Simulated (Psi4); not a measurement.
# C4H9NO (isobutyramide): MP2/6-31G(d) (spherical functions)

Aim: the energy change on altering one bond length of C4H9NO (isobutyramide) at MP2/6-31G* (spherical functions), from 2 runs. 

Program for the calculation: Psi4 1.11.

## (1) The molecule

The species is C4H9NO (15 atoms), meant as a singlet with charge 0. SMILES: `CC(C)C(N)=O`. The shape is that of a PBE0-D4/def2-TZVP optimisation. This is one conformer, not always the lowest.

Bond lengths: C1–C2 1.524 Å, C2–C3 1.523 Å, C2–C4 1.521 Å, C4–N5 1.356 Å, C4–O6 1.213 Å, C1–H7 1.093 Å, C1–H8 1.092 Å, C1–H9 1.092 Å, C2–H10 1.096 Å, C3–H11 1.092 Å, C3–H12 1.093 Å, C3–H13 1.091 Å, N5–H14 1.005 Å, N5–H15 1.002 Å. Some angles: C1–C2–C3 111.4°, C1–C2–C4 109.1°, C3–C2–C4 109.1°, C2–C4–N5 115.8°, C2–C4–O6 122.1°, N5–C4–O6 122.2°, C1–C2–H10 109.0°, C3–C2–H10 109.0°, C4–C2–H10 109.3°, C2–C1–H7 111.6°.

## (2) A single-point energy at MP2/6-31G(d) (spherical functions)

c4h9no.xyz

```xyz
15
C4H9NO
C     -0.886460    -1.357010    -0.008470
C      0.152860    -0.266160    -0.234370
C     -0.079560     0.457610    -1.554600
C      0.073040     0.738840     0.904030
N      1.195520     0.871210     1.652710
O     -0.932250     1.380650     1.127590
H     -0.703740    -1.901350     0.921020
H     -0.871810    -2.074040    -0.832480
H     -1.881810    -0.912820     0.049390
H      1.150520    -0.720400    -0.246730
H     -0.062300    -0.250830    -2.385950
H      0.684080     1.217250    -1.737480
H     -1.052270     0.952510    -1.538420
H      1.189140     1.524130     2.417280
H      2.025040     0.340410     1.466470
```

run.py

```python
import psi4

psi4.set_memory(1600000000)
psi4.set_num_threads(1)
psi4.set_output_file('c4h9no.out', False)

with open('c4h9no.xyz') as f:
    atoms = ''.join(f.readlines()[2:])
molecule = psi4.geometry('0 1\n' + atoms + 'symmetry c1\nno_reorient\nno_com')

psi4.set_options({
    'reference': 'rhf',
    'puream': True,
    'e_convergence': 1e-09,
    'd_convergence': 1e-08,
    'scf_type': 'pk',
    'num_frozen_docc': 6,
    'mp2_type': 'conv',
})

energy_value, wavefunction = psi4.energy('mp2/6-31G*', return_wfn=True)
print(f'mp2/6-31G* energy: {energy_value:.10f} Eh')
for k, v in sorted(psi4.core.scalar_variables().items()):
    print(f'{k:45s} {v:18.10f}')
```

Started as:

```console
$ python run.py
```

c4h9no.out:

```text
[...]
  Running in c1 symmetry.
[...]
  Nuclear repulsion =  248.970535872729783
[...]
  Multiplicity = 1
[...]
  Nalpha       = 24
  Nbeta        = 24
[...]
    Number of basis functions: 102
[...]
   @RHF iter   1:  -285.85774896291559   -7.57804e-01   5.77828e-03 DIIS/ADIIS
[...]
   @RHF iter  13:  -286.04375775575124   -1.76215e-12   2.41614e-09 DIIS
[...]
    Orbital Energies [Eh]
    ---------------------
    Doubly Occupied:
       1A    -20.513828     2A    -15.581269     3A    -11.343152
       4A    -11.239247     5A    -11.215627     6A    -11.215522
       7A     -1.375668     8A     -1.208432     9A     -1.081755
      10A     -0.936660    11A     -0.869190    12A     -0.770269
      13A     -0.711961    14A     -0.681102    15A     -0.606184
      16A     -0.600729    17A     -0.594316    18A     -0.544727
      19A     -0.526397    20A     -0.519073    21A     -0.483446
      22A     -0.482640    23A     -0.407313    24A     -0.404914
[...]
  @RHF Final Energy:  -286.04375775575124
   => Energetics <=
    Nuclear Repulsion Energy =            248.9705358727297835
    One-Electron Energy =                -882.2017447388017217
    Two-Electron Energy =                 347.1874511103206942
    Total Energy =                       -286.0437577557512441
[...]
 Multipole Moments:
 ------------------------------------------------------------------------------------
     Multipole            Electronic (a.u.)      Nuclear  (a.u.)        Total (a.u.)
 ------------------------------------------------------------------------------------
 L = 1.  Multiply by 2.5417464519 to convert [e a0] to [Debye]
 Dipole X            :          7.1357368           -5.7697685            1.3659683
 Dipole Y            :        -24.8007754           24.1095228           -0.6912526
 Dipole Z            :        -25.3035979           25.2133496           -0.0902483
 Magnitude           :                                                    1.5335724
[...]
	SCS-MP2 Total Energy (a.u.)        :  -286.87494544355013
	SOS-MP2 Total Energy (a.u.)        :  -286.80290946386867
	SCSN-MP2 Total Energy (a.u.)       :  -286.42410772846949
[...]
	SOS-PI-MP2 Total Energy (a.u.)     :  -286.92943474855485
[...]
	MP2 Total Energy (a.u.)            :  -286.89249211822693
[...]
```

On the terminal:

```text
mp2/6-31G* energy: -286.8924921182 Eh
CURRENT CORRELATION ENERGY                         -0.8487343625
CURRENT ENERGY                                   -286.8924921182
CURRENT REFERENCE ENERGY                         -286.0437577558
DD SOLVATION ENERGY                                 0.0000000000
HF KINETIC ENERGY                                 285.9290197766
HF POTENTIAL ENERGY                              -571.9727775323
HF TOTAL ENERGY                                  -286.0437577558
HF VIRIAL RATIO                                     2.0004012813
MP2 CORRELATION ENERGY                             -0.8487343625
MP2 DOUBLES ENERGY                                 -0.8487343625
MP2 OPPOSITE-SPIN CORRELATION ENERGY               -0.6326264234
MP2 SAME-SPIN CORRELATION ENERGY                   -0.2161079390
MP2 SINGLES ENERGY                                  0.0000000000
MP2 TOTAL ENERGY                                 -286.8924921182
NUCLEAR REPULSION ENERGY                          248.9705358727
ONE-ELECTRON ENERGY                              -882.2017447388
PCM POLARIZATION ENERGY                             0.0000000000
PE ENERGY                                           0.0000000000
SCF ITERATION ENERGY                             -286.0437577558
SCF ITERATIONS                                     13.0000000000
SCF TOTAL ENERGY                                 -286.0437577558
SCS(N)-MP2 CORRELATION ENERGY                      -0.3803499727
SCS(N)-MP2 TOTAL ENERGY                          -286.4241077285
SCS-MP2 CORRELATION ENERGY                         -0.8311876878
SCS-MP2 TOTAL ENERGY                             -286.8749454436
SCS-MP2-VDW CORRELATION ENERGY                     -0.9178157915
SCS-MP2-VDW TOTAL ENERGY                         -286.9615735473
SOS-MP2 CORRELATION ENERGY                         -0.7591517081
SOS-MP2 TOTAL ENERGY                             -286.8029094639
SOS-PI-MP2 CORRELATION ENERGY                      -0.8856769928
SOS-PI-MP2 TOTAL ENERGY                          -286.9294347486
TWO-ELECTRON ENERGY                               347.1874511103
```

Wall time 13 s (1 thread of Intel Xeon 6975P-C (Granite Rapids), shared host); peak memory 0.65 GiB.

## (3) The distorted shape at the same level

c4h9no.xyz

```xyz
15
C4H9NO
C     -0.846548    -1.859535    -0.577698
C      0.192772    -0.768685    -0.803598
C     -0.039648    -0.044915    -2.123828
C      0.073040     0.738840     0.904030
N      1.195520     0.871210     1.652710
O     -0.932250     1.380650     1.127590
H     -0.663828    -2.403875     0.351792
H     -0.831898    -2.576565    -1.401708
H     -1.841898    -1.415345    -0.519838
H      1.190432    -1.222925    -0.815958
H     -0.022388    -0.753355    -2.955178
H      0.723992     0.714725    -2.306708
H     -1.012358     0.449985    -2.107648
H      1.189140     1.524130     2.417280
H      2.025040     0.340410     1.466470
```

run_ase.py

```python
import numpy as np
from ase.calculators.psi4 import Psi4
from ase.io import read

atoms = read('c4h9no.xyz')
calc = Psi4(atoms=atoms, method='mp2', basis='6-31G*', memory='1600MB', num_threads=1, charge=0, multiplicity=1, label='c4h9no')
calc.psi4.set_options({'puream': True, 'e_convergence': 1e-09, 'd_convergence': 1e-08, 'scf_type': 'pk', 'num_frozen_docc': 6, 'mp2_type': 'conv'})
atoms.calc = calc

print(f'energy: {atoms.get_potential_energy():.6f} eV')
```

Started as:

```console
$ python run_ase.py
```

c4h9no.dat:

```text
[...]
  Running in c1 symmetry.
[...]
  Nuclear repulsion =  227.012401887095905
[...]
  Multiplicity = 1
[...]
  Nalpha       = 24
  Nbeta        = 24
[...]
    Number of basis functions: 102
[...]
   @RHF iter   1:  -285.73987138837106   -1.36516e+00   5.87850e-03 ADIIS/DIIS
[...]
   @RHF iter  14:  -285.93474838221249   -2.78533e-12   4.08691e-09 DIIS
[...]
    Orbital Energies [Eh]
    ---------------------
    Doubly Occupied:
       1A    -20.530584     2A    -15.585426     3A    -11.367831
       4A    -11.285202     5A    -11.220283     6A    -11.220242
       7A     -1.374150     8A     -1.203538     9A     -1.060902
      10A     -0.937441    11A     -0.803861    12A     -0.779907
      13A     -0.719776    14A     -0.636723    15A     -0.619451
      16A     -0.595197    17A     -0.566477    18A     -0.553693
      19A     -0.540949    20A     -0.513921    21A     -0.491213
      22A     -0.488678    23A     -0.409057    24A     -0.325441
[...]
  @RHF Final Energy:  -285.93474838221249
   => Energetics <=
    Nuclear Repulsion Energy =            227.0124018870959048
    One-Electron Energy =                -838.2344170742076130
    Two-Electron Energy =                 325.2872668048992750
    Total Energy =                       -285.9347483822124900
[...]
 Multipole Moments:
 ------------------------------------------------------------------------------------
     Multipole            Electronic (a.u.)      Nuclear  (a.u.)        Total (a.u.)
 ------------------------------------------------------------------------------------
 L = 1.  Multiply by 2.5417464519 to convert [e a0] to [Debye]
 Dipole X            :          0.1813785            1.1713494            1.3527278
 Dipole Y            :          4.7726542           -5.5558201           -0.7831659
 Dipole Z            :          5.6907152           -5.8960991           -0.2053839
 Magnitude           :                                                    1.5765164
[...]
	SCS-MP2 Total Energy (a.u.)        :  -286.78467042466059
	SOS-MP2 Total Energy (a.u.)        :  -286.71219646926966
	SCSN-MP2 Total Energy (a.u.)       :  -286.31741086667677
[...]
	SOS-PI-MP2 Total Energy (a.u.)     :  -286.84177115044588
[...]
	MP2 Total Energy (a.u.)            :  -286.80004365426635
[...]
```

The script printed:

```text
energy: -7804.226700 eV
```

Wall time 17 s (1 thread of Intel Xeon 6975P-C (Granite Rapids), shared host); peak memory 0.66 GiB.

## (4) What came out

Level: MP2/6-31G* (spherical functions), 6 core orbitals frozen.

| quantity | value |
| --- | --- |
| first shape: total energy | -286.89249 Eh |
| first shape: HOMO energy (Hartree–Fock orbitals) | -11.02 eV |
| first shape: LUMO energy (Hartree–Fock orbitals) | 5.69 eV |
| first shape: HOMO–LUMO gap (Hartree–Fock orbitals) | 16.71 eV |
| first shape: correlation energy (6 core orbitals frozen) | -848.7 mEh |
| distorted shape: total energy | -286.80004 Eh |
| distorted shape: HOMO energy (Hartree–Fock orbitals) | -8.86 eV |
| distorted shape: LUMO energy (Hartree–Fock orbitals) | 3.67 eV |
| distorted shape: HOMO–LUMO gap (Hartree–Fock orbitals) | 12.53 eV |
| distorted shape: correlation energy (6 core orbitals frozen) | -865.3 mEh |
| energy change with the C2–C4 bond stretched from 1.521 to 2.281 Å | 2.516 eV |

What this shows: With the C2–C4 bond stretched from 1.521 to 2.281 Å the energy rises by 2.52 eV (58 kcal/mol). The first shape isn't relaxed at this level, so the change isn't measured from a minimum.
